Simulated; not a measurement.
**Elastic constant C11 of rock-salt YN at several levels of theory**

No measured value is used here.

```json
[
 {"level (code)": "LDA", "value (GPa)": "375", "cell (Å³/atom)": "14.00"},
 {"level (code)": "PBE", "value (GPa)": "313", "cell (Å³/atom)": "14.76"},
 {"level (code)": "PBEsol", "value (GPa)": "348", "cell (Å³/atom)": "14.32"},
 {"level (code)": "r²SCAN", "value (GPa)": "335", "cell (Å³/atom)": "14.67"}
]
```

LDA, PBEsol: the solid has no gap at this level, which affects its response. Each level is taken at its own relaxed cell. Cutoffs and k meshes differ between the levels. The program's density-functional and Hartree–Fock values are scalar-relativistic unless marked +SOC, with PAW data made under PBE.

The program is an electronic-structure code.
